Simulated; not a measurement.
Chalcopyrite CdSnP2 was calculated with r²SCAN (plane waves, PAW).

Run with plane-wave cutoff 560 eV, 8×8×8 k mesh, Fermi–Dirac smearing 0.01 eV, scalar-relativistic PAW data made under PBE.

The volume scan:

| V (Å³/atom) | E − E_lowest (meV/atom) | P (GPa) |
|---|---|---|
| 24.498 | 8.93 | 2.912 |
| 25.008 | 2.15 | 1.375 |
| 25.519 | 0.00 | 0.001 |
| 26.029 | 1.99 | -1.228 |
| 26.539 | 7.68 | -2.326 |

Estimate the bulk modulus from the pressures at 25.008 and 26.029 Å³/atom, and compare it with a fit to all energies.

B = −V dP/dV. Between V = 25.008 and 26.029 Å³/atom, dP/dV = (-1.228 − (1.375))/(26.029 − 25.008) = -2.55 GPa per Å³/atom; at the midpoint 25.518 Å³/atom this gives B ≈ 65.1 GPa. The third-order Birch–Murnaghan fit gives V0 = 25.519 Å³/atom, B0 = 64.9 GPa, B′ = 4.6, which lies within 1 % of that estimate.

Shape and atoms are relaxed at each volume.

Note: the relaxation could not lower the start's symmetry, so the cell can be a saddle point above a distorted one; the bulk modulus comes from volumes at which shape and atoms were relaxed.

Spin–orbit coupling is not included.

The computed numbers hold no vibrational or temperature effects.

The program is a code for electronic structure.
